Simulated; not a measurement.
in.yaml

```yaml
crystal:
  periodic: [false, false, false]
  atoms:
    - {symbol: W, position_ang: [0.013577, 0.005007, 0.164060]}
    - {symbol: O, position_ang: [-0.151297, -0.100230, -1.742193]}
    - {symbol: H, position_ang: [-0.074677, 0.677795, -2.268774]}
basis:
  gaussian: {orbitals: def2-SVP}
magnetization: {spin_polarized: false, initial_magnetization: 5}
correlation: {method: ccsd_t, frozen_orbitals: {W: 9}}
```

```sh
$ dft run in.yaml --threads 1 --pin off --events-out ev --progress --plain --max-ram 2393MiB
```

Task: One thing in this input was set wrong on purpose, beside settings that are merely unusual. What is the gravest fault, and what does the program do?

Result: Wrong frozen-orbital counts. How the run ends: refused.
```
Error: "frozen_orbitals" has no count for O
```

The CCSD(T)/def2-SVP run behind this (3 atoms in its input) lasted 0.03 s of wall time on one thread of Arm Neoverse V2. The host was shared, so the time is rough. The program was a development build.
